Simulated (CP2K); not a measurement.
# C2H4O (acetaldehyde) at HF/STO-3G

Aim: the vertical ionisation energy of C2H4O (acetaldehyde) at HF/STO-3G, from 2 runs. 

Program for the calculation: CP2K 2026.2.

### 1 The system as given

The species is C2H4O (7 atoms), meant as a singlet with charge 0. As SMILES, `CC=O`. Geometry: relaxed at PBE0-D4/def2-TZVP.

Bond lengths: C1–C2 1.494 Å, C2–O3 1.200 Å, C1–H4 1.095 Å, C1–H5 1.089 Å, C1–H6 1.095 Å, C2–H7 1.113 Å. Angles: C1–C2–O3 124.8°, C1–C2–H7 115.0°, O3–C2–H7 120.2°, C2–C1–H4 109.4°, C2–C1–H5 110.9°, C2–C1–H6 109.4°, H4–C1–H5 110.2°, H4–C1–H6 106.5°, H5–C1–H6 110.2°.

### 2 A single-point energy at HF/STO-3G

Input file molecule.xyz:

```xyz
7

C     -0.499870     0.318980    -0.256180
C      0.667960    -0.423170     0.307880
O      1.559240    -0.892950    -0.343730
H     -1.426940    -0.181110     0.041630
H     -0.436060     0.378160    -1.341720
H     -0.535360     1.324010     0.176110
H      0.671030    -0.523920     1.416030
```

Input file qs.inp:

```
&GLOBAL
   PROJECT qs
   RUN_TYPE ENERGY
   PRINT_LEVEL MEDIUM
&END GLOBAL

&FORCE_EVAL
   METHOD QUICKSTEP
   &DFT
      BASIS_SET_FILE_NAME ./sto_3g.basis
      POTENTIAL_FILE_NAME POTENTIAL
      CHARGE 0
      MULTIPLICITY 1
      # Quickstep
      &QS
         METHOD GAPW
         EPS_DEFAULT 1.0E-10
      &END QS
      &MGRID
         CUTOFF 280
         REL_CUTOFF 50
         NGRIDS 4
      &END MGRID
      &POISSON
         PERIODIC NONE
         POISSON_SOLVER WAVELET
      &END POISSON
      # self-consistent field
      &SCF
         SCF_GUESS ATOMIC
         EPS_SCF 1.0E-06
         MAX_SCF 40
         &OT ON
            MINIMIZER CG
            PRECONDITIONER FULL_ALL
         &END OT
         &OUTER_SCF
            EPS_SCF 1.0E-06
            MAX_SCF 10
         &END OUTER_SCF
      &END SCF
      &XC
         &XC_FUNCTIONAL NONE
         &END XC_FUNCTIONAL
         # exact exchange
         &HF
            FRACTION 1
            &SCREENING
               EPS_SCHWARZ 1.0E-10
               SCREEN_ON_INITIAL_P F
            &END SCREENING
            &INTERACTION_POTENTIAL
               POTENTIAL_TYPE COULOMB
            &END INTERACTION_POTENTIAL
            &MEMORY
               MAX_MEMORY 1050
            &END MEMORY
         &END HF
      &END XC
      # extra output
      &PRINT
         &MOMENTS
            PERIODIC F
            REFERENCE COM
            MAX_MOMENT 1
         &END MOMENTS
         &MO_CUBES
            NLUMO 3
            NHOMO -1
            WRITE_CUBE F
         &END MO_CUBES
         &LOWDIN ON
         &END LOWDIN
         &HIRSHFELD OFF
         &END HIRSHFELD
      &END PRINT
   &END DFT
   # atoms, cell and kinds
   &SUBSYS
      &CELL
         ABC [angstrom] 13 13 13
         PERIODIC NONE
      &END CELL
      &TOPOLOGY
         COORD_FILE_NAME molecule.xyz
         COORD_FILE_FORMAT XYZ
         &CENTER_COORDINATES
         &END CENTER_COORDINATES
      &END TOPOLOGY
      &KIND C
         BASIS_SET STO-3G
         POTENTIAL ALL
         LEBEDEV_GRID 194
         RADIAL_GRID 100
      &END KIND
      &KIND O
         BASIS_SET STO-3G
         POTENTIAL ALL
         LEBEDEV_GRID 194
         RADIAL_GRID 100
      &END KIND
      &KIND H
         BASIS_SET STO-3G
         POTENTIAL ALL
         LEBEDEV_GRID 194
         RADIAL_GRID 100
      &END KIND
   &END SUBSYS
&END FORCE_EVAL
```

Command:

```sh
$ OMP_NUM_THREADS=1 cp2k.psmp qs.inp > qs.out
```

Log:

```text
CP2K| version string:                                       CP2K version 2026.2
[...]
 GLOBAL| Method name                                                        CP2K
[...]
 GLOBAL| Run type                                                         ENERGY
[...]
 DFT| Spin restricted Kohn-Sham (RKS) calculation                            RKS
 DFT| Multiplicity                                                             1
[...]
 DFT| Charge                                                                   0
[...]
 QS| Method:                                                                GAPW
[...]
 QS| Density cutoff [a.u.]:                                                140.0
[...]
 QS| Relative density cutoff [a.u.]:                                        25.0
[...]
                             - Atoms:                                          7
[...]
                             - Spherical basis functions:                     19
[...]
 Number of electrons:                                                         24
[...]
     1 OT CG       0.15E+00    1.6     0.40341067      -146.0451775501 -1.46E+02
[...]
    17 OT CG       0.23E+00    1.0     0.00000068      -150.9437972889 -1.36E-10
  *** SCF run converged in    17 steps ***
[...]
  Overlap energy of the core charge distribution:               0.00000552115044
  Self energy of the core charge distribution:               -136.77750930144853
  Core Hamiltonian energy:                                    -17.43182773012140
  Hartree energy:                                              46.42332478407243
  Exchange-correlation energy:                                  0.00000000000000
  Hartree-Fock Exchange energy:                               -20.11172850393837
[...]
                     Mulliken Population Analysis
 #  Atom  Element  Kind  Atomic population                           Net charge
       1     C        1          6.206101                             -0.206101
       2     C        1          5.846271                              0.153729
       3     O        2          8.215531                             -0.215531
       4     H        3          0.926247                              0.073753
       5     H        3          0.921527                              0.078473
       6     H        3          0.926246                              0.073754
       7     H        3          0.958078                              0.041922
 # Total charge                             24.000000                 -0.000000
[...]
  Dipole moment [Debye]
    X= -0.1422267E+01 Y=  0.7752255E+00 Z=  0.7534465E+00  Total=      1.7864770
[...]
 HOMO - LUMO gap [eV] :   17.251642
 ENERGY| Total FORCE_EVAL ( QS ) energy [hartree]           -150.943797288894189
[...]
```

It took 32 s on 1 thread of Arm Neoverse V2, shared host; peak memory 0.85 GiB.

### 3 The doublet cation at the same level

molecule.xyz is that of step 2.

Input file mol.inp:

```
&GLOBAL
  PROJECT mol
  RUN_TYPE ENERGY
  PRINT_LEVEL MEDIUM
&END GLOBAL

&FORCE_EVAL
  METHOD Quickstep
  &DFT
    BASIS_SET_FILE_NAME ./sto_3g.basis
    POTENTIAL_FILE_NAME POTENTIAL
    CHARGE 1
    MULTIPLICITY 2
    UKS T
    &QS
      METHOD GAPW
      EPS_DEFAULT 1.0E-10
    &END QS
    &MGRID
      CUTOFF 280
      REL_CUTOFF 50
      NGRIDS 4
    &END MGRID
    &POISSON
      PERIODIC NONE
      POISSON_SOLVER WAVELET
    &END POISSON
    &SCF
      SCF_GUESS ATOMIC
      EPS_SCF 1.0E-07
      MAX_SCF 100
      ADDED_MOS 5
      &DIAGONALIZATION
        ALGORITHM STANDARD
      &END DIAGONALIZATION
      &MIXING
        METHOD DIRECT_P_MIXING
        ALPHA 0.4
      &END MIXING
    &END SCF
    &XC
      &XC_FUNCTIONAL NONE
      &END XC_FUNCTIONAL
      &HF
        FRACTION 1
        &SCREENING
          EPS_SCHWARZ 1.0E-10
        &END SCREENING
        &MEMORY
          MAX_MEMORY 1050
        &END MEMORY
      &END HF
    &END XC
    &PRINT
      &MOMENTS
        PERIODIC F
        REFERENCE COM
        MAX_MOMENT 1
      &END MOMENTS
      &MO ON
        ENERGIES T
        OCCUPATION_NUMBERS T
        NDIGITS 6
        &EACH
          QS_SCF 0
        &END EACH
        ADD_LAST NUMERIC
      &END MO
      &LOWDIN ON
      &END LOWDIN
      &HIRSHFELD OFF
      &END HIRSHFELD
    &END PRINT
  &END DFT
  &SUBSYS
    &CELL
      ABC 13 13 13
      PERIODIC NONE
    &END CELL
    &TOPOLOGY
      COORD_FILE_NAME molecule.xyz
      COORD_FILE_FORMAT XYZ
      &CENTER_COORDINATES
      &END CENTER_COORDINATES
    &END TOPOLOGY
    &KIND C
      BASIS_SET STO-3G
      POTENTIAL ALL
      LEBEDEV_GRID 194
      RADIAL_GRID 100
    &END KIND
    &KIND O
      BASIS_SET STO-3G
      POTENTIAL ALL
      LEBEDEV_GRID 194
      RADIAL_GRID 100
    &END KIND
    &KIND H
      BASIS_SET STO-3G
      POTENTIAL ALL
      LEBEDEV_GRID 194
      RADIAL_GRID 100
    &END KIND
  &END SUBSYS
&END FORCE_EVAL
```

Command:

```sh
$ OMP_NUM_THREADS=1 cp2k.psmp mol.inp > mol.out
```

Log:

```text
CP2K| version string:                                       CP2K version 2026.2
[...]
 GLOBAL| Method name                                                        CP2K
[...]
 GLOBAL| Run type                                                         ENERGY
[...]
 DFT| Spin unrestricted (spin-polarized) Kohn-Sham calculation               UKS
 DFT| Multiplicity                                                             2
[...]
 DFT| Charge                                                                   1
[...]
 QS| Method:                                                                GAPW
[...]
 QS| Density cutoff [a.u.]:                                                140.0
[...]
 QS| Relative density cutoff [a.u.]:                                        25.0
[...]
                             - Atoms:                                          7
[...]
                             - Spherical basis functions:                     19
[...]
 Number of electrons:                                                         12
[...]
     1 P_Mix/Diag. 0.40E+00    1.7     0.55145664      -146.4105864492 -1.46E+02
[...]
    28 DIIS/Diag.  0.20E-06    1.3     0.00000008      -150.6989017954 -1.71E-13
  *** SCF run converged in    28 steps ***
[...]
  Overlap energy of the core charge distribution:               0.00000552115044
  Self energy of the core charge distribution:               -136.77750930144853
  Core Hamiltonian energy:                                    -18.79365479552655
  Hartree energy:                                              47.81289401883453
  Exchange-correlation energy:                                  0.00000000000000
  Hartree-Fock Exchange energy:                               -19.62259704534905
[...]
  Ideal and single determinant S**2 :                    0.750000       0.805955
[...]
                     Mulliken Population Analysis
 #  Atom  Element  Kind  Atomic population (alpha,beta) Net charge  Spin moment
       1     C        1         3.164551     3.026486    -0.191037     0.138065
       2     C        1         2.661471     3.050275     0.288254    -0.388805
       3     O        2         4.500539     3.339085     0.160376     1.161454
       4     H        3         0.407731     0.421177     0.171092    -0.013446
       5     H        3         0.419180     0.428368     0.152452    -0.009188
       6     H        3         0.407733     0.421178     0.171090    -0.013445
       7     H        3         0.438795     0.313431     0.247773     0.125364
 # Total charge and spin       12.000000    11.000000     1.000000     1.000000
[...]
  Dipole moment [Debye]
    X= -0.7557102E+00 Y=  0.2918624E+00 Z=  0.1744607E+01  Total=      1.9235219
 ENERGY| Total FORCE_EVAL ( QS ) energy [hartree]           -150.698901795394818
[...]
```

It took 39 s on 1 thread of Arm Neoverse V2, shared host; peak memory 0.91 GiB.

### 4 Summary of results

At HF/STO-3G:

| quantity | value |
| --- | --- |
| singlet C2H4O: total energy | -150.94380 Eh |
| singlet C2H4O: dipole moment | 1.79 D |
| singlet C2H4O: HOMO energy | -9.16 eV |
| singlet C2H4O: LUMO energy | 8.09 eV |
| singlet C2H4O: HOMO–LUMO gap | 17.25 eV |
| doublet cation: total energy | -150.69890 Eh |
| doublet cation: HOMO energy (highest over α and β) | -21.05 eV |
| doublet cation: LUMO energy (lowest over α and β) | -4.11 eV |
| doublet cation: ⟨S²⟩ | 0.806 |
| vertical ionisation energy (to the doublet cation) | 6.664 eV |

Removing an electron at fixed nuclei costs 6.66 eV (643 kJ/mol). The negative HOMO energy of the first species, 9.16 eV, lies 2.49 eV above that difference. In a minimal basis such a difference can be off by several eV, whatever the method.
